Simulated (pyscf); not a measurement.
O=Zr [singlet] + H₂O → O=ZrH–OH, an insertion (singlet surface; H–O broken, O–Zr, H–Zr formed). Structures and frequencies: ωB97X-D3(BJ)/def2-SVP in PySCF. MP2 and CC: frozen core, UHF for open shells. ΔMP2 is the change of the MP2 total energy from the triple- to the quadruple-zeta basis. Energies in kJ/mol from the separated reactants.

Small-basis levels: PySCF, no dispersion term, spherical d functions. 

Task: In single points B3LYP/LANL2DZ puts the saddle at -107.3 kJ/mol and the reaction energy at -362.7 kJ/mol. Should these be trusted to within a few kcal/mol? Compare with CCSD(T)/def2-TZVPP + ΔMP2(QZVPP).

Result: CCSD(T)/def2-TZVPP + ΔMP2(QZVPP) gives ΔE‡ = -31.7 kJ/mol and ΔE = -283.3 kJ/mol. B3LYP/LANL2DZ lies 75.6 kJ/mol under it in the barrier and 79.4 kJ/mol under it in the reaction energy, so on this step it does not hold to within 12.6 kJ/mol. CCSD(T)/def2-TZVPP + ΔMP2(QZVPP) has limits of its own. On the reactant side the descent ends in an adduct with a O–Zr contact, 90.6 kJ/mol under the separated species and 40.7 kJ/mol under the saddle at ωB97X-D3(BJ)/def2-TZVP. At CCSD(T) the saddle lies under the separated reactants, which points to a path from their complex (located at ωB97X-D3(BJ) alone). What is counted as formed (O–Zr) is already present as a longer contact in the reactant adduct; forming that adduct is a step of its own. At ωB97X-D3(BJ) the barrier from the zero used here is -49.9 kJ/mol. One saddle was located; it need not be the lowest between these sides. A restricted singlet here is unstable towards spin polarisation, as is usual where a triplet lies low; its energy is less safe. The CCSD(T) − MP2 part came from the unnamed code, without density fitting, on the same reference. The frozen core leaves the outer d or s,p core shells of the metals and heavy elements correlated in the MP2 and CC values, and def2-TZVPP describes them poorly, which can shift differences by a few kcal/mol. Elements past Kr carry the def2 core potentials, without spin-orbit coupling.
